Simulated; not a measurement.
# Nudged elastic band run: BClFH$_{3}$

Input:

```yaml
crystal:
  periodic: [false, false, false]
  atoms:
    - { symbol: B, position_ang: [0.001644, 0.119809, 0.12984] }
    - { symbol: Cl, position_ang: [-0.012371, 0.639743, 1.856781] }
    - { symbol: H, position_ang: [1.047469, 0.172242, -0.428398] }
    - { symbol: H, position_ang: [-1.048555, 0.098975, -0.422251] }
    - { symbol: F, position_ang: [0.070603, -1.902166, 0.500504] }
    - { symbol: H, position_ang: [0.061512, -1.857803, 1.444224] }
basis:
  gaussian: { orbitals: "6-31G*" }
hamiltonian:
  xc: b3lyp
neb:
  order_check: false
  images: 5
  f_tol: 0.05
  max_iterations: 60
  spring: 50.0
  final_atoms:
    - { symbol: B, position_ang: [0.17450704, -0.23196066, -0.75507881] }
    - { symbol: Cl, position_ang: [-0.53532118, -0.82834728, 3.56197887] }
    - { symbol: H, position_ang: [0.85689458, -0.43192409, -1.71333399] }
    - { symbol: H, position_ang: [-0.79055155, 0.46822614, -0.73272473] }
    - { symbol: F, position_ang: [0.52489851, -0.84184009, 0.37793846] }
    - { symbol: H, position_ang: [-0.11012539, -0.86335402, 2.34192019] }
  initial_path:
    images:
      - { positions_ang: [[0.001644, 0.119809, 0.12984], [-0.012371, 0.639743, 1.856781], [1.047469, 0.172242, -0.428398], [-1.048555, 0.098975, -0.422251], [0.070603, -1.902166, 0.500504], [0.061512, -1.857803, 1.444224]] }
      - { positions_ang: [[0.0004212, 0.08176569, 0.08828387], [-0.00949009, 0.42003638, 1.97619697], [1.04128582, 0.12079468, -0.48190978], [-1.04305358, 0.06829993, -0.47838286], [0.07155371, -1.77995468, 0.49986538], [0.05958495, -1.64014199, 1.47664642]] }
      - { positions_ang: [[-0.00080159, 0.04372238, 0.04672774], [-0.00660918, 0.20032975, 2.09561294], [1.03510263, 0.06934735, -0.53542157], [-1.03755217, 0.03762485, -0.53451472], [0.07250441, -1.65774337, 0.49922676], [0.05765789, -1.42248097, 1.50906885]] }
      - { positions_ang: [[-0.00202439, 0.00567907, 0.00517161], [-0.00372826, -0.01937687, 2.21502892], [1.02891945, 0.01790003, -0.58893335], [-1.03205075, 0.00694978, -0.59064658], [0.07345512, -1.53553205, 0.49858814], [0.05573084, -1.20481996, 1.54149127]] }
      - { positions_ang: [[0.05681942, -0.07353417, -0.24824519], [-0.1809259, -0.28903368, 2.66401224], [0.97157782, -0.13204134, -0.96373356], [-0.95155102, 0.16070856, -0.63800597], [0.22393625, -1.3043014, 0.45837158], [0.00044543, -1.09099798, 1.80830091]] }
      - { positions_ang: [[0.11566323, -0.15274741, -0.501662], [-0.35812354, -0.55869048, 3.11299556], [0.9142362, -0.28198272, -1.33853378], [-0.87105129, 0.31446735, -0.68536535], [0.37441738, -1.07307074, 0.41815502], [-0.05483998, -0.977176, 2.07511055]] }
      - { positions_ang: [[0.17450704, -0.23196066, -0.75507881], [-0.53532118, -0.82834728, 3.56197887], [0.85689458, -0.43192409, -1.71333399], [-0.79055155, 0.46822614, -0.73272473], [0.52489851, -0.84184009, 0.37793846], [-0.11012539, -0.86335402, 2.34192019]] }
```

Run as:

```bash
$ dft run input.yaml --threads 1 --pin off --max-ram 2048MiB --backend cpu --events-out ev --progress --plain --runs-dir out
```

Output, in part (warnings, iteration lines, the closing report on the highest movable image, with atoms numbered from 0):

```
NEB end point (image 0): max|allowed force component| = 1.700e-2 eV/Å (the criterion of neb.relax_end_points is 1.000e-2)
NEB end point (image 6): max|allowed force component| = 1.884e-2 eV/Å (the criterion of neb.relax_end_points is 1.000e-2)
NEB iter   1: max|band force component| = 1.514e1 eV/Å  barrier→ = 1.7079 eV  barrier← = 2.4101 eV  Δτ_max = 0.2000 Å  (160 SCF iters)
NEB iter   2: max|band force component| = 1.289e1 eV/Å  barrier→ = 1.3040 eV  barrier← = 2.0063 eV  Δτ_max = 0.1741 Å  (136 SCF iters)
NEB iter   3: max|band force component| = 7.370e0 eV/Å  barrier→ = 0.8351 eV  barrier← = 1.5373 eV  Δτ_max = 0.1987 Å  (136 SCF iters)
NEB iter   4: max|band force component| = 4.310e0 eV/Å  barrier→ = 0.8958 eV  barrier← = 1.5980 eV  Δτ_max = 0.1049 Å  (138 SCF iters)
NEB iter   5: max|band force component| = 2.585e0 eV/Å  barrier→ = 0.5978 eV  barrier← = 1.3000 eV  Δτ_max = 0.1675 Å  (125 SCF iters)
NEB iter   6: max|band force component| = 2.054e0 eV/Å  barrier→ = 0.3002 eV  barrier← = 1.0024 eV  Δτ_max = 0.0993 Å  (129 SCF iters)
NEB iter   7: max|band force component| = 1.281e0 eV/Å  barrier→ = 0.2885 eV  barrier← = 0.9907 eV  Δτ_max = 0.0893 Å  (127 SCF iters)
NEB iter   8: max|band force component| = 6.072e-1 eV/Å  barrier→ = 0.2871 eV  barrier← = 0.9893 eV  Δτ_max = 0.0830 Å  (132 SCF iters)
NEB iter   9: max|band force component| = 6.490e-1 eV/Å  barrier→ = 0.2915 eV  barrier← = 0.9937 eV  CI = image 1  Δτ_max = 0.1225 Å  (129 SCF iters)
NEB iter  10: max|band force component| = 4.792e-1 eV/Å  barrier→ = 0.3556 eV  barrier← = 1.0578 eV  CI = image 1  Δτ_max = 0.0615 Å  (122 SCF iters)
NEB iter  11: max|band force component| = 4.689e-1 eV/Å  barrier→ = 0.3824 eV  barrier← = 1.0846 eV  CI = image 1  Δτ_max = 0.0308 Å  (131 SCF iters)
NEB iter  12: max|band force component| = 2.088e-1 eV/Å  barrier→ = 0.3883 eV  barrier← = 1.0905 eV  CI = image 1  Δτ_max = 0.0618 Å  (123 SCF iters)
NEB iter  13: max|band force component| = 1.309e-1 eV/Å  barrier→ = 0.3900 eV  barrier← = 1.0923 eV  CI = image 1  Δτ_max = 0.0585 Å  (124 SCF iters)
NEB iter  14: max|band force component| = 7.960e-2 eV/Å  barrier→ = 0.3902 eV  barrier← = 1.0925 eV  CI = image 1  Δτ_max = 0.0616 Å  (121 SCF iters)
NEB iter  15: max|band force component| = 9.243e-2 eV/Å  barrier→ = 0.3902 eV  barrier← = 1.0924 eV  CI = image 1  Δτ_max = 0.0310 Å  (122 SCF iters)
NEB iter  16: max|band force component| = 2.610e-1 eV/Å  barrier→ = 0.3902 eV  barrier← = 1.0924 eV  CI = image 1  Δτ_max = 0.0155 Å  (126 SCF iters)
NEB iter  17: max|band force component| = 6.670e-2 eV/Å  barrier→ = 0.3903 eV  barrier← = 1.0925 eV  CI = image 1  Δτ_max = 0.0308 Å  (118 SCF iters)
NEB iter  18: max|band force component| = 3.614e-2 eV/Å  barrier→ = 0.3903 eV  barrier← = 1.0925 eV  CI = image 1  Δτ_max = 0.0000 Å  (243 SCF iters)
Total energy: -15964.57353750 eV, -586.6872563265 hartree
Atom 0 at     0.011916    -0.216381     0.006226 Å, force     0.002697     0.005511    -0.004761 eV/Å
Atom 1 at    -0.000488     0.221867     2.023109 Å, force     0.000526    -0.000460     0.002425 eV/Å
Atom 2 at     1.052489     0.143118    -0.432728 Å, force    -0.002475    -0.001259     0.001924 eV/Å
Atom 3 at    -1.050084     0.076000    -0.430906 Å, force    -0.000297    -0.001038     0.000557 eV/Å
Atom 4 at     0.059884    -1.703225     0.408228 Å, force     0.000111    -0.002375     0.007766 eV/Å
Atom 5 at     0.046585    -1.250579     1.506769 Å, force    -0.000563    -0.000380    -0.007912 eV/Å
Dipole moment:     0.005598    -0.172801     0.038382 e Å
```

It converged. Another band between the same ends (5 images) ends at a top of the same energy, where a vibrational analysis finds 1 clearly imaginary mode. The orbitals stay closed-shell, which can raise the energy where a bond breaks towards radicals; this wasn't checked here.

Final band (atoms are numbered from 1 in the order of the input):

```
image  path coordinate (Å)  energy (eV)  B1–Cl2 (Å)  F5–H6 (Å)  B1–F5 (Å)
    0                 0.00         0.00        1.80       0.94       2.06
    1                 0.87         0.39        2.06       1.19       1.54
    2                 1.58        -0.47        2.68       1.90       1.35
    3                 2.30        -0.64        3.35       2.26       1.33
    4                 3.01        -0.67        3.82       2.14       1.33
    5                 3.73        -0.69        4.22       2.06       1.33
    6                 4.44        -0.70        4.42       2.06       1.33
```

Time of the run: 72 s on 1 thread of Intel(R) Xeon(R) 6975P-C (Granite Rapids), with other jobs on the host, peak memory 0.12 GiB.
